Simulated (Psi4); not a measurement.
# C2H4F− (SMILES C[CH-]F) at B3LYP/def2-SVPD

Aim: the vertical singlet–triplet gap of C2H4F− at B3LYP/def2-SVPD, from 2 runs. 

The calculation is run with Psi4 1.11.

## (1) The structure to begin with

C2H4F−: 7 atoms, total charge -1, spin state singlet. As SMILES, `C[CH-]F`. The coordinates come from a GFN2-xTB relaxation.

Bond lengths: C1–C2 1.534 Å, C2–F3 1.512 Å, C1–H4 1.112 Å, C1–H5 1.097 Å, C1–H6 1.097 Å, C2–H7 1.137 Å. Angles: C1–C2–F3 104.2°, C1–C2–H7 105.5°, F3–C2–H7 100.0°, C2–C1–H4 116.8°, C2–C1–H5 108.1°, C2–C1–H6 110.3°, H4–C1–H5 107.2°, H4–C1–H6 106.6°, H5–C1–H6 107.5°.

## (2) Energy and forces at B3LYP/def2-SVPD

File c2h4f.in:

```
memory 1600 MB

molecule {
  -1 1
  C
  C 1 R2
  F 2 R3 1 A3
  H 1 R4 2 A4 3 D4
  H 1 R5 4 A5 2 D5
  H 1 R6 5 A6 4 D6
  H 2 R7 3 A7 1 D7

  R2 = 1.533751
  R3 = 1.512148
  A3 = 104.17056
  R4 = 1.112274
  A4 = 116.75608
  D4 = -53.43042
  R5 = 1.097387
  A5 = 107.17053
  D5 = 121.35188
  R6 = 1.097348
  A6 = 107.54643
  D6 = -114.31281
  R7 = 1.136771
  A7 = 99.9523
  D7 = -108.87103
  symmetry c1
}

set basis def2-SVPD
set puream true
set e_convergence 1e-09
set d_convergence 1e-08
set scf_type pk
set dft_radial_points 99
set dft_spherical_points 590

e, wfn = gradient("b3lyp", return_wfn=True)
oeprop(wfn, "LOWDIN_CHARGES", "QUADRUPOLE", "WIBERG_LOWDIN_INDICES", title="B3LYP")
print_variables()
```

On the command line:

```bash
$ psi4 -n 1 c2h4f.in c2h4f.out
```

c2h4f.out, shortened:

```text
[...]
  Running in c1 symmetry.
[...]
  Nuclear repulsion =   69.247309477526542
[...]
  Multiplicity = 1
[...]
  Nalpha       = 13
  Nbeta        = 13
[...]
    Number of basis functions: 95
[...]
   @RKS iter   1:  -177.92114766850389   -3.22915e-01   8.18436e-03 ADIIS/DIIS
[...]
   @RKS iter  12:  -178.27541515828278   -4.94538e-12   5.10234e-09 DIIS
[...]
    Orbital Energies [Eh]
    ---------------------
    Doubly Occupied:
       1A    -24.421891     2A     -9.981042     3A     -9.968555
       4A     -0.886653     5A     -0.514597     6A     -0.354587
       7A     -0.236230     8A     -0.213113     9A     -0.193711
      10A     -0.169603    11A     -0.149237    12A     -0.092990
      13A      0.058402
[...]
  @RKS Final Energy:  -178.27541515828278
   => Energetics <=
    Nuclear Repulsion Energy =             69.2473094775265423
    One-Electron Energy =                -387.4875783094128110
    Two-Electron Energy =                 158.4932343030148161
    DFT Exchange-Correlation Energy =     -18.5283806294113091
    Empirical Dispersion Energy =           0.0000000000000000
    VV10 Nonlocal Energy =                  0.0000000000000000
    Total Energy =                       -178.2754151582827831
[...]
  -Total Gradient:
     Atom            X                  Y                   Z
    ------   -----------------  -----------------  -----------------
       1        0.001843731096     0.001622892497    -0.012142289926
       2       -0.010447044117    -0.005635691194     0.000564393720
       3       -0.000535330159     0.001449445433     0.001261717395
       4       -0.005152508767     0.004699352565     0.002512363305
       5        0.000099492289    -0.005277790946     0.001473927370
       6        0.004345856737     0.000739748346     0.003432585315
       7        0.009839587396     0.002393918622     0.002894184279
[...]
 Multipole Moments:
 ------------------------------------------------------------------------------------
     Multipole            Electronic (a.u.)      Nuclear  (a.u.)        Total (a.u.)
 ------------------------------------------------------------------------------------
 L = 1.  Multiply by 2.5417464519 to convert [e a0] to [Debye]
 Dipole X            :         -0.4498930            0.8806508            0.4307579
 Dipole Y            :         -3.7568050            3.3491214           -0.4076836
 Dipole Z            :          3.7108485           -4.5134873           -0.8026388
 Magnitude           :                                                    0.9979917
 L = 2.  Multiply by 1.3450342976 to convert [e a0^2] to [Debye ang]
 Quadrupole XX       :        -27.3997517            9.4785877          -17.9211639
 Quadrupole XY       :         -1.7199295            3.0111428            1.2912133
[...]
```

Run time: 38 s. Hardware: 1 thread of AMD EPYC 7R43 (Zen 3), shared host; peak memory 0.89 GiB.

## (3) The triplet: a single-point energy at UB3LYP/def2-SVPD

File c2h4f.xyz:

```xyz
7
C2H4F
C     -0.493040     0.360290    -0.091850
C      0.969020    -0.047280     0.128740
F      0.898020    -1.118910     1.193240
H     -1.211500    -0.457090    -0.321760
H     -0.527430     1.067250    -0.930470
H     -0.880610     0.878910     0.794150
H      1.245550    -0.683170    -0.772050
```

File run.py:

```python
import numpy as np
from ase.calculators.psi4 import Psi4
from ase.io import read

mol = read('c2h4f.xyz')
calc = Psi4(atoms=mol, method='b3lyp', basis='def2-SVPD', memory='1600MB', num_threads=1, charge=-1, multiplicity=3, label='psi4-calc', reference='uks')
calc.psi4.set_options({'puream': True, 'e_convergence': 1e-09, 'd_convergence': 1e-08, 'scf_type': 'pk', 'dft_radial_points': 99, 'dft_spherical_points': 590, 'maxiter': 200})
mol.calc = calc

print(f'energy: {mol.get_potential_energy():.6f} eV')
```

On the command line:

```bash
$ python run.py
```

psi4-calc.dat, shortened:

```text
[...]
  Running in c1 symmetry.
[...]
  Nuclear repulsion =   69.247302818549116
[...]
  Multiplicity = 3
[...]
  Nalpha       = 14
  Nbeta        = 12
[...]
    Number of basis functions: 95
[...]
   @UKS iter   1:  -177.75414070074973   -1.55908e-01   8.50341e-03 DIIS/ADIIS
[...]
   @UKS iter  16:  -178.17413899788005   -5.05906e-12   4.07906e-09 DIIS
[...]
   @S^2 Observed:                2.002953072E+00
[...]
    Orbital Energies [Eh]
    ---------------------
    Alpha Occupied:
       1A    -24.519220     2A    -10.124706     3A    -10.013706
       4A     -0.981299     5A     -0.582656     6A     -0.440416
       7A     -0.318849     8A     -0.285370     9A     -0.278124
      10A     -0.227698    11A     -0.213432    12A     -0.179200
      13A     -0.108213    14A      0.123973
    Alpha Virtual:
      15A      0.179535    16A      0.198568    17A      0.219476
      18A      0.234550    19A      0.249737    20A      0.281547
      21A      0.288946    22A      0.294674    23A      0.301587
      24A      0.329295    25A      0.358190    26A      0.374843
[...]
  @UKS Final Energy:  -178.17413899788005
   => Energetics <=
    Nuclear Repulsion Energy =             69.2473028185491160
    One-Electron Energy =                -385.4390056860896721
    Two-Electron Energy =                 156.4349398143583301
    DFT Exchange-Correlation Energy =     -18.4173759446977812
    Empirical Dispersion Energy =           0.0000000000000000
    VV10 Nonlocal Energy =                  0.0000000000000000
    Total Energy =                       -178.1741389978800498
[...]
 Multipole Moments:
 ------------------------------------------------------------------------------------
     Multipole            Electronic (a.u.)      Nuclear  (a.u.)        Total (a.u.)
 ------------------------------------------------------------------------------------
 L = 1.  Multiply by 2.5417464519 to convert [e a0] to [Debye]
 Dipole X            :          4.5433218           -3.4115633            1.1317585
 Dipole Y            :         -3.4672536            2.8069711           -0.6602825
 Dipole Z            :          4.5012308           -3.5841157            0.9171151
 Magnitude           :                                                    1.5993594
[...]
```

The script printed:

```text
energy: -4848.365276 eV
```

It took 56 s on 1 thread of AMD EPYC 7R43 (Zen 3), shared host; peak memory 0.9 GiB.

## (4) Summary of results

At B3LYP/def2-SVPD:

```
                                        quantity          value
                           singlet: total energy  -178.27542 Eh
                            singlet: HOMO energy        1.59 eV
                            singlet: LUMO energy        4.98 eV
                          singlet: HOMO–LUMO gap        3.39 eV
               singlet: largest force on an atom     0.637 eV/Å
                           triplet: total energy  -178.17414 Eh
     triplet: HOMO energy (highest over α and β)        3.37 eV
                                   triplet: ⟨S²⟩          2.003
vertical energy of the triplet above the singlet       2.756 eV
```

The triplet holds its last electron at positive energy: it is probably unbound, and the gap below is then set by the finite basis. The largest force (singlet) is 0.64 eV/Å: the shape isn't a stationary point for this species at this level. At this shape the triplet lies 2.76 eV (266 kJ/mol) above the singlet. The HOMO of this anion lies above zero, so its frontier levels hang on the basis. The HOMO (singlet) lies at positive energy, 1.59 eV: either the electron is unbound or self-interaction and a compact basis push the level up; values depend on the basis. The HOMO (triplet) lies at positive energy, 3.37 eV: either the electron is unbound or self-interaction and a compact basis push the level up; values depend on the basis.
